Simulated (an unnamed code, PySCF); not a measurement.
Gas-phase enthalpy of formation at 298 K, by the atomisation route, of FC(F)F (SMILES; CHF3, fluoroform). Structures are relaxed separately at B3LYP-D3(BJ)/def2-TZVP in the unnamed code. Cores are frozen in the correlated levels unless marked. Open shells are spin-unrestricted. Spin-orbit coupling is left out. Non-relativistic. Basis-set limits of correlation are two-point, X^-3; Hartree-Fock from the larger set. Thermal terms are rigid-rotor harmonic-oscillator values from B3LYP-D3(BJ) frequencies (PySCF) at 298.15 K and 1 atm. 1 Eh = 627.5095 kcal/mol.

| species | count | E, CCSD(T)/CBS(cc-pVTZ,cc-pVQZ) (unnamed code) (Eh) | E, PBE/def2-TZVPD (unnamed code) (Eh) | measured ΔHf at 0 K (kcal/mol) | H(298) - H(0) of the element (kcal/mol) |
|---|---|---|---|---|---|
| FC(F)F | 1 | -338.01857 | -338.06898 | - | - |
| C atom | 1 | -37.78949 | -37.79605 | 169.98 | 0.25 |
| F atom | 3 | -99.66606 | -99.67049 | 18.47 | 1.05 |
| H atom | 1 | -0.49995 | -0.49962 | 51.63 | 1.01 |

Molecule: zero-point energy 15.73, H(298) - H(0) 2.77 kcal/mol. The route leaves out scalar relativity and anharmonic zero-point terms, the atoms' spin-orbit terms, and in the frozen-core level the core correlation. Atomic data: G2/97 table in ASE.

**Question.** Work out De, D0 and ΔHf at 0 and 298 K at both levels, and their errors against the measured value.

**Answer.** 
The atoms' values sum to 277.02 (0 K) and 4.41 (thermal), in kcal/mol.
- CCSD(T)/CBS(cc-pVTZ,cc-pVQZ): De = 458.68; D0 = 458.68 - 15.73 = 442.95; ΔHf(0 K) = 277.02 - 442.95 = -165.93; ΔHf(298 K) = -165.93 + 2.77 - 4.41 = -167.57; error -1.3.
- PBE/def2-TZVPD: De = 478.06; D0 = 478.06 - 15.73 = 462.33; ΔHf(0 K) = 277.02 - 462.33 = -185.31; ΔHf(298 K) = -185.31 + 2.77 - 4.41 = -186.95; error -20.6.
Measured: -166.3 kcal/mol (Active Thermochemical Tables 1.112 (ions: stationary electron), as tabulated in the package chemicals).
